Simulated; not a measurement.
Input for the program: R-CCSD(T)/aug-cc-pV(D+d)Z on C2H3N (SMILES CC#N). Files ending in .json are basis or fitting sets from the Basis Set Exchange.

Input:
```yaml
crystal:
  periodic: [false, false, false]
  atoms:
    - {symbol: C, position_ang: [-0.58072031, -0.79723821, 4.08470820]}
    - {symbol: C, position_ang: [-0.41011398, -0.49996932, 2.67860380]}
    - {symbol: N, position_ang: [-0.27479104, -0.26508427, 1.56746897]}
    - {symbol: H, position_ang: [-0.13451730, -1.76566968, 4.31278204]}
    - {symbol: H, position_ang: [-0.09466325, -0.02761259, 4.68504338]}
    - {symbol: H, position_ang: [-1.64310485, -0.82521665, 4.32871969]}
basis:
  gaussian:
    orbitals: aug-cc-pV_D+d_Z.json
magnetization: {spin_polarized: false}
correlation: {method: ccsd_t, electrons: outside_noble_gas}
scf: {lower_state_search: off}
```

Output:

```
WARN dft: RAYON_NUM_THREADS=2 ignored (pool sized by the plan → 2); use --threads N
Functional definition: HF
these checks for a lower state are left out or cut short: stability, starts, cluster_reference, orbital_swaps, neighbouring_geometries, increment
integrals: 0.12 GiB planned
959 factors; integrals over basis functions are off by at most 1.2e-3 eV
mean field: 0.17 GiB planned
mean field evaluation 1: about -3587.7100 eV, gradient 3.1e1 eV
mean field evaluation 2: about -3587.7124 eV, gradient 3.1e1 eV
mean field evaluation 4: about -3590.2999 eV, gradient 4.5e0 eV
mean field evaluation 8: about -3590.3734 eV, gradient 2.4e-4 eV
mean field -3590.37344822 eV, -131.9437905797 hartree, gradient 2.5e-6 eV, S^2 0.000000; 0 other end points of the search recorded, 0 dependent functions left out
3 core orbitals not correlated
reference -3590.37344822 eV, -131.9437905797 hartree; 8, 8 occupied and 85, 85 virtual orbitals, 959 factors
second order -11.85585166 eV of doubles, -0.00000000 eV of singles
coupled cluster: 0.36 GiB planned
cycle   1  -11.97292481 eV  change   -1.2e-1 eV  update   8.5e-2
cycle   2  -12.34398906 eV  change   -3.7e-1 eV  update   2.6e-2
cycle   3  -12.43006781 eV  change   -8.6e-2 eV  update   1.2e-2
cycle   4  -12.43043460 eV  change   -3.7e-4 eV  update   3.2e-3
cycle   5  -12.43329321 eV  change   -2.9e-3 eV  update   1.2e-3
cycle   6  -12.43345319 eV  change   -1.6e-4 eV  update   2.8e-4
cycle   7  -12.43348483 eV  change   -3.2e-5 eV  update   8.1e-5
cycle   8  -12.43353797 eV  change   -5.3e-5 eV  update   2.4e-5
cycle   9  -12.43354694 eV  change   -9.0e-6 eV  update   7.8e-6
perturbative correction -0.49896494 eV, -0.0183366232 hartree
Total energy: -3603.30596010 eV, -132.4190516253 hartree
Checks for a lower state left out: stability, starts, cluster_reference, orbital_swaps, neighbouring_geometries, increment
```

The calculation finished and met its thresholds.

Cost: about 7 core-seconds (a rough figure).
